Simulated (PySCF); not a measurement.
# H2O: NMR shifts at several levels of theory, part 2 of 2

PySCF 2.14.0. Atoms count from 0. Earlier steps stand in the parts before.

### 8 Nuclear shieldings: BP86/6-311G**

What the job is given:

```
{"job": {"kind": "nmr", "xc": "BP86", "basis": "6-311G**", "pop": false}, "charge": 0, "multiplicity": 1}
O      0.004291     0.378521    -0.002555
H     -0.768585    -0.189524    -0.011120
H      0.775774    -0.191535     0.001121
```

With the program's defaults for keys left out, this is: GIAO BP86/6-311G** NMR shielding, non-relativistic, gas phase.

What it wrote:

```text
coarse grid: 2328 points
cycle   1  E = -76.3311067372  dE =  7.588e-02  |g| = 8.013e-01  |ddm| = 9.708e-01
cycle   2  E = -76.0878616219  dE =  2.432e-01  |g| = 1.392e+00  |ddm| = 1.192e+00
cycle   3  E = -76.4416515975  dE = -3.538e-01  |g| = 4.023e-02  |ddm| = 8.450e-01
cycle   4  E = -76.4419734684  dE = -3.219e-04  |g| = 7.293e-03  |ddm| = 2.296e-02
cycle   5  E = -76.4419809271  dE = -7.459e-06  |g| = 1.198e-03  |ddm| = 3.998e-03
final grid: 21952 points
cycle   6  E = -76.4469862059  dE = -1.640e-05  |g| = 2.336e-03  |ddm| = 6.797e-03
cycle   7  E = -76.4469859476  dE =  2.583e-07  |g| = 2.121e-03  |ddm| = 1.872e-03
cycle   8  E = -76.4469864882  dE = -5.405e-07  |g| = 9.313e-04  |ddm| = 1.425e-03
cycle   9  E = -76.4469866343  dE = -1.461e-07  |g| = 3.164e-05  |ddm| = 4.360e-04
cycle  10  E = -76.4469866344  dE = -1.397e-10  |g| = 3.641e-06  |ddm| = 1.584e-05
converged SCF energy = -76.4469866344

GIAO shielding tensors (ppm)
atom      isotropic    diamagn.    paramagn.     s11        s22        s33       span
  0 O      340.978     383.180     -42.203    315.998    350.249    356.686     40.688
  1 H       32.080      30.825       1.255     25.224     26.951     44.064     18.839
  2 H       32.079      30.822       1.257     25.224     26.951     44.062     18.838
```

Wall time 0.3 s (1 thread, shared host).

In short: δ O0 0.0, H1 0.01 ppm (means over like atoms).

### 9 Nuclear shieldings: OPBE/6-311G**

What the job is given:

```
{"job": {"kind": "nmr", "xc": "OPBE", "basis": "6-311G**", "pop": false}, "charge": 0, "multiplicity": 1}
O      0.004291     0.378521    -0.002555
H     -0.768585    -0.189524    -0.011120
H      0.775774    -0.191535     0.001121
```

With the program's defaults for keys left out, this is: GIAO OPBE/6-311G** NMR shielding, non-relativistic, gas phase.

What it wrote:

```text
coarse grid: 2328 points
cycle   1  E = -76.2995456152  dE =  5.618e-02  |g| = 7.453e-01  |ddm| = 9.886e-01
cycle   2  E = -76.1175529827  dE =  1.820e-01  |g| = 1.224e+00  |ddm| = 1.147e+00
cycle   3  E = -76.3991191760  dE = -2.816e-01  |g| = 3.186e-02  |ddm| = 7.955e-01
cycle   4  E = -76.3993161724  dE = -1.970e-04  |g| = 6.232e-03  |ddm| = 1.791e-02
cycle   5  E = -76.3993216347  dE = -5.462e-06  |g| = 9.036e-04  |ddm| = 3.162e-03
final grid: 21952 points
cycle   6  E = -76.4087861413  dE = -2.925e-05  |g| = 1.055e-02  |ddm| = 1.440e-02
cycle   7  E = -76.4087601633  dE =  2.598e-05  |g| = 1.582e-02  |ddm| = 1.240e-02
cycle   8  E = -76.4088014165  dE = -4.125e-05  |g| = 8.801e-04  |ddm| = 8.219e-03
cycle   9  E = -76.4088015575  dE = -1.410e-07  |g| = 1.555e-05  |ddm| = 4.704e-04
cycle  10  E = -76.4088015575  dE = -4.462e-11  |g| = 1.540e-06  |ddm| = 8.107e-06
converged SCF energy = -76.4088015575

GIAO shielding tensors (ppm)
atom      isotropic    diamagn.    paramagn.     s11        s22        s33       span
  0 O      342.190     382.571     -40.381    317.032    352.152    357.385     40.352
  1 H       32.053      30.922       1.130     25.147     26.839     44.173     19.026
  2 H       32.052      30.919       1.133     25.146     26.838     44.171     19.025
```

Wall time 0.3 s (1 thread, shared host).

In short: δ O0 0.0, H1 -0.07 ppm (means over like atoms).

### 10 NMR shieldings: KT2/6-311G**

What the job is given:

```
{"job": {"kind": "nmr", "xc": "KT2", "basis": "6-311G**", "pop": false}, "charge": 0, "multiplicity": 1}
O      0.004291     0.378521    -0.002555
H     -0.768585    -0.189524    -0.011120
H      0.775774    -0.191535     0.001121
```

Method: GIAO KT2/6-311G** NMR shielding, non-relativistic, gas phase.

What it wrote:

```text
coarse grid: 2328 points
cycle   1  E = -77.3528461459  dE =  7.927e-02  |g| = 8.255e-01  |ddm| = 9.744e-01
cycle   2  E = -77.1151314975  dE =  2.377e-01  |g| = 1.363e+00  |ddm| = 1.241e+00
cycle   3  E = -77.4735527998  dE = -3.584e-01  |g| = 3.785e-02  |ddm| = 8.819e-01
cycle   4  E = -77.4738777269  dE = -3.249e-04  |g| = 7.526e-03  |ddm| = 2.672e-02
cycle   5  E = -77.4738855619  dE = -7.835e-06  |g| = 1.561e-03  |ddm| = 3.264e-03
final grid: 21952 points
cycle   6  E = -77.4900795681  dE = -6.908e-05  |g| = 4.856e-03  |ddm| = 1.294e-02
cycle   7  E = -77.4900761589  dE =  3.409e-06  |g| = 5.786e-03  |ddm| = 4.491e-03
cycle   8  E = -77.4900814302  dE = -5.271e-06  |g| = 1.219e-03  |ddm| = 3.425e-03
cycle   9  E = -77.4900816938  dE = -2.636e-07  |g| = 1.630e-05  |ddm| = 6.243e-04
cycle  10  E = -77.4900816938  dE = -5.525e-11  |g| = 7.053e-07  |ddm| = 9.401e-06
converged SCF energy = -77.4900816938

GIAO shielding tensors (ppm)
atom      isotropic    diamagn.    paramagn.     s11        s22        s33       span
  0 O      341.497     386.120     -44.623    317.885    352.310    354.296     36.410
  1 H       32.150      30.801       1.349     25.317     27.177     43.957     18.639
  2 H       32.149      30.798       1.351     25.317     27.176     43.955     18.638
```

It took 0.3 s on 1 thread, shared host.

Key values: δ O0 0.0, H1 -0.05 ppm (means over like atoms).

### 11 Nuclear shieldings: KT3/6-311G**

What the job is given:

```
{"job": {"kind": "nmr", "xc": "KT3", "basis": "6-311G**", "pop": false}, "charge": 0, "multiplicity": 1}
O      0.004291     0.378521    -0.002555
H     -0.768585    -0.189524    -0.011120
H      0.775774    -0.191535     0.001121
```

Level: GIAO KT3/6-311G** NMR shielding, non-relativistic, gas phase.

What it wrote:

```text
coarse grid: 2328 points
cycle   1  E = -77.2829478634  dE =  7.628e-02  |g| = 8.217e-01  |ddm| = 9.848e-01
cycle   2  E = -77.0453426046  dE =  2.376e-01  |g| = 1.353e+00  |ddm| = 1.303e+00
cycle   3  E = -77.4035365695  dE = -3.582e-01  |g| = 3.796e-02  |ddm| = 9.382e-01
cycle   4  E = -77.4038597366  dE = -3.232e-04  |g| = 6.865e-03  |ddm| = 2.690e-02
cycle   5  E = -77.4038665654  dE = -6.829e-06  |g| = 1.214e-03  |ddm| = 2.989e-03
final grid: 21952 points
cycle   6  E = -77.4196785526  dE = -6.353e-05  |g| = 7.825e-03  |ddm| = 1.499e-02
cycle   7  E = -77.4196657173  dE =  1.284e-05  |g| = 1.101e-02  |ddm| = 8.655e-03
cycle   8  E = -77.4196859173  dE = -2.020e-05  |g| = 1.068e-03  |ddm| = 6.076e-03
cycle   9  E = -77.4196861253  dE = -2.080e-07  |g| = 1.505e-05  |ddm| = 5.784e-04
cycle  10  E = -77.4196861253  dE = -4.714e-11  |g| = 8.336e-07  |ddm| = 9.428e-06
converged SCF energy = -77.4196861253

GIAO shielding tensors (ppm)
atom      isotropic    diamagn.    paramagn.     s11        s22        s33       span
  0 O      340.888     385.202     -44.314    316.729    352.676    353.259     36.531
  1 H       32.245      30.923       1.322     25.437     27.309     43.989     18.552
  2 H       32.244      30.920       1.324     25.436     27.309     43.987     18.551
```

Run time: 0.3 s. Hardware: 1 thread, shared host.

In short: δ O0 0.0, H1 -0.03 ppm (means over like atoms).

### 12 Nuclear shieldings: B97-D/6-311G**

What the job is given:

```
{"job": {"kind": "nmr", "xc": "B97-D", "basis": "6-311G**", "pop": false}, "charge": 0, "multiplicity": 1}
O      0.004291     0.378521    -0.002555
H     -0.768585    -0.189524    -0.011120
H      0.775774    -0.191535     0.001121
```

Level: GIAO B97-D/6-311G** NMR shielding, non-relativistic, gas phase.

What it wrote:

```text
coarse grid: 2328 points
cycle   1  E = -76.2806872598  dE =  7.590e-02  |g| = 8.088e-01  |ddm| = 9.752e-01
cycle   2  E = -76.0476359596  dE =  2.331e-01  |g| = 1.364e+00  |ddm| = 1.222e+00
cycle   3  E = -76.3953972055  dE = -3.478e-01  |g| = 3.799e-02  |ddm| = 8.664e-01
cycle   4  E = -76.3957029257  dE = -3.057e-04  |g| = 7.737e-03  |ddm| = 2.355e-02
cycle   5  E = -76.3957108499  dE = -7.924e-06  |g| = 1.623e-03  |ddm| = 3.589e-03
final grid: 21952 points
cycle   6  E = -76.4059432082  dE = -2.321e-05  |g| = 1.937e-03  |ddm| = 9.101e-03
cycle   7  E = -76.4059425637  dE =  6.444e-07  |g| = 2.520e-03  |ddm| = 1.854e-03
cycle   8  E = -76.4059436059  dE = -1.042e-06  |g| = 3.966e-04  |ddm| = 1.391e-03
cycle   9  E = -76.4059436293  dE = -2.338e-08  |g| = 1.555e-05  |ddm| = 1.856e-04
cycle  10  E = -76.4059436294  dE = -3.529e-11  |g| = 2.034e-06  |ddm| = 6.622e-06
converged SCF energy = -76.4059436294

GIAO shielding tensors (ppm)
atom      isotropic    diamagn.    paramagn.     s11        s22        s33       span
  0 O      339.311     383.114     -43.803    314.077    348.439    355.417     41.340
  1 H       32.084      30.812       1.273     25.248     26.997     44.009     18.761
  2 H       32.083      30.808       1.275     25.247     26.996     44.007     18.760
```

Wall time 0.3 s (1 thread, shared host).

This run: δ O0 0.0, H1 0.16 ppm (means over like atoms).

### 13 Shielding tensors: B3LYP/6-311G**

What the job is given:

```
{"job": {"kind": "nmr", "xc": "B3LYP", "basis": "6-311G**", "pop": false}, "charge": 0, "multiplicity": 1}
O      0.004291     0.378521    -0.002555
H     -0.768585    -0.189524    -0.011120
H      0.775774    -0.191535     0.001121
```

Level: GIAO B3LYP/6-311G** NMR shielding, non-relativistic, gas phase.

What it wrote:

```text
coarse grid: 2328 points
cycle   1  E = -76.3519938703  dE =  3.035e-02  |g| = 7.312e-01  |ddm| = 9.589e-01
cycle   2  E = -76.2523521742  dE =  9.964e-02  |g| = 1.055e+00  |ddm| = 9.177e-01
cycle   3  E = -76.4441896992  dE = -1.918e-01  |g| = 2.640e-02  |ddm| = 5.667e-01
cycle   4  E = -76.4443036081  dE = -1.139e-04  |g| = 4.303e-03  |ddm| = 1.320e-02
cycle   5  E = -76.4443061516  dE = -2.544e-06  |g| = 4.633e-04  |ddm| = 2.110e-03
final grid: 21952 points
cycle   6  E = -76.4471922356  dE = -1.080e-05  |g| = 1.750e-03  |ddm| = 6.004e-03
cycle   7  E = -76.4471918325  dE =  4.031e-07  |g| = 2.391e-03  |ddm| = 1.823e-03
cycle   8  E = -76.4471927456  dE = -9.131e-07  |g| = 8.868e-05  |ddm| = 1.109e-03
cycle   9  E = -76.4471927466  dE = -9.949e-10  |g| = 1.487e-05  |ddm| = 5.343e-05
converged SCF energy = -76.4471927466

GIAO shielding tensors (ppm)
atom      isotropic    diamagn.    paramagn.     s11        s22        s33       span
  0 O      342.855     382.907     -40.052    318.946    351.722    357.897     38.951
  1 H       31.877      30.716       1.161     24.950     26.603     44.078     19.128
  2 H       31.876      30.713       1.163     24.949     26.603     44.076     19.127
```

Wall time 0.2 s (1 thread, shared host).

This run: δ O0 0.0, H1 0.37 ppm (means over like atoms).

### 14 Run by run: NMR shifts

Isotropic shieldings (ppm), means over like atoms, with basis size and wall time:

| run | H1 | O0 | functions | time |
| --- | --- | --- | --- | --- |
| X3LYP/3-21G | 33.13 | 328.3 | 13 | 0.3 s |
| PW91/3-21G | 33.23 | 325.5 | 13 | 0.2 s |
| HF/6-311G** | 31.22 | 342.2 | 30 | 0.1 s |
| LDA/6-311G** | 31.54 | 349.6 | 30 | 0.2 s |
| PBE/6-311G** | 32.06 | 343.6 | 30 | 0.3 s |
| BLYP/6-311G** | 32.17 | 342.8 | 30 | 0.3 s |
| BP86/6-311G** | 32.08 | 341.0 | 30 | 0.3 s |
| OPBE/6-311G** | 32.05 | 342.2 | 30 | 0.3 s |
| KT2/6-311G** | 32.15 | 341.5 | 30 | 0.3 s |
| KT3/6-311G** | 32.24 | 340.9 | 30 | 0.3 s |
| B97-D/6-311G** | 32.08 | 339.3 | 30 | 0.3 s |
| B3LYP/6-311G** | 31.88 | 342.9 | 30 | 0.2 s |

### 15 Results

This closing draws on all 2 parts.

| quantity | value |
| --- | --- |
| ¹H shifts against TMS (X3LYP/3-21G, means over atoms taken as alike) | 0.21 ppm |
| shieldings of O (X3LYP/3-21G) | O0 328.3 ppm |
| range of the shielding of O0 | 325.5 to 349.6 ppm |

In words: Single values in the summary come from the first run of each kind that ended normally (X3LYP/3-21G), which need not be the best level. At X3LYP/3-21G: The widest tensor belongs to O0: span 31 ppm, with a paramagnetic part of -56 ppm. Across the 12 runs the shielding of O0 moves most, between 325.5 (PW91/3-21G) and 349.6 ppm (LDA/6-311G**).
